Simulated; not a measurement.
**TlSe (I4/mcm, No. 140)**

Level of theory: PBE (plane waves, PAW).

Numerical settings: plane-wave cutoff 520 eV, scalar-relativistic PAW data made under PBE.

Cell (relaxed at this level):

```cif
data_Se4Tl4
_chemical_formula_sum 'Tl4 Se4'
_space_group_name_H-M_alt 'P 1'
_space_group_IT_number 1
_cell_length_a 7.27074
_cell_length_b 7.27074
_cell_length_c 7.27074
_cell_angle_alpha 98.816
_cell_angle_beta 98.816
_cell_angle_gamma 133.906
loop_
_space_group_symop_operation_xyz
  'x, y, z'
loop_
_atom_site_label
_atom_site_type_symbol
_atom_site_fract_x
_atom_site_fract_y
_atom_site_fract_z
_atom_site_occupancy
Tl1 Tl 0.80121 0.30121 0.10242 1
Tl2 Tl 0.30121 0.19879 0.50000 1
Tl3 Tl 0.69879 0.80121 0.50000 1
Tl4 Tl 0.19879 0.69879 0.89758 1
Se1 Se 0.75000 0.75000 0.00000 1
Se2 Se 0.25000 0.25000 0.00000 1
Se3 Se 0.75000 0.25000 0.50000 1
Se4 Se 0.25000 0.75000 0.50000 1
```

```
Property                     Value
-------------------  -------------
volume per atom      31.88 Å³/atom
lattice parameter a        9.464 Å
lattice parameter c        5.694 Å
```

Note: the cell is over a tenth larger than the published one: the level's own overestimate first of all, though another phase or state, or a fault of the published cell, is possible; the bulk modulus comes from volumes at which shape and atoms were relaxed.

Spin–orbit coupling is not included; it can shift volumes and moduli of such heavy elements.

It cost very roughly 50 core-minutes of CPU time.
